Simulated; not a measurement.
# Where CCSD(T) holds and where it slips

Each species is computed at the geometry given (Å), with frozen cores, in the program: RHF-CCSD(T) for singlets, UHF-CCSD(T) otherwise, and full CI in the same basis. The program picks the determinant by a search with trial CCSD, so it needn't be the lowest Hartree–Fock solution. States: NS doublet Π, BeH3⁻ singlet A1, HMgB triplet Π, HSiBe doublet A''. Cases whose determinant has another symmetry than full CI's state, or lies over 0.5 eV above the lowest of its kind, whose (Q) step broke down or whose higher cluster runs on it stay over 0.1 eV above full CI weren't drawn.

**Question.** Judging by size, spin and bonding and the diagnostics given, rank them by the size of CCSD(T)'s error in total energy against full CI in the same basis, smallest first (an estimate).
A. HSiBe, doublet, 6-31G: Si 0.000 -0.007 0.764; Be 0.000 -0.178 -2.287; H 0.000 1.798 -0.840. T1 0.127, (T) -101 meV in a correlation energy of -2.37 eV
B. NS, doublet, 6-31G: N 0.000 0.000 0.000; S 0.000 0.000 1.486. T1 0.085, (T) -123 meV in a correlation energy of -4.54 eV
C. HMgB, triplet, cc-pVDZ: B 0.000 0.000 2.331; Mg 0.000 0.000 -0.207; H 0.000 0.000 -2.124. T1 0.029, (T) -66 meV in a correlation energy of -2.80 eV
D. BeH₃⁻, singlet, 6-31++G**: Be 0.000 0.000 0.000; H 1.425 0.014 0.000; H -0.725 1.227 -0.003; H -0.700 -1.242 0.003. T1 0.009, (T) -34 meV in a correlation energy of -2.62 eV

**Answer.** D (9.8 meV), C (33.6 meV), B (63.4 meV), A (99.1 meV).

```tsv
species	basis	correlated electrons	CCSD(T) − full CI (meV)	CCSDT(Q) − full CI (meV)	unpaired electrons (full CI)	T1	⟨S²⟩ of the determinant
BeH3⁻, singlet	6-31++G**	6	9.8	0.1	0.02	0.009	0.00
HMgB, triplet	cc-pVDZ	6	33.6	0.9	2.07	0.029	2.02
NS, doublet	6-31G	11	63.4	2.0	1.11	0.085	1.16
HSiBe, doublet	6-31G	7	99.1	9.1	1.50	0.127	1.83
```

Unpaired electrons are Σ n²(2−n)² over natural occupations; an open shell counts its own unpaired electrons too. Frozen cores follow each run's orbitals, which moves totals by a few meV.

Timing: 8 timed runs behind this (inputs of 2 to 4 atoms) took 0.42 s to 3.7 min of wall time each (median 9.1 s), on one thread of AMD EPYC 7B13 or Arm Neoverse V2. Of these: CCSD(T)/6-31++G** (4 atoms), 0.42 s; CCSD(T)/cc-pVDZ (3 atoms), 2.4 s; CCSD(T)/6-31G (2 runs, 2 to 3 atoms), 1.7 to 3.7 s each. Launch command: `dft run in.yaml --threads 1 --pin off --events-out ev --progress --plain --max-ram 2393MiB`. Each time covers all that its run computed. The hosts were shared with other jobs. The program was a development build.
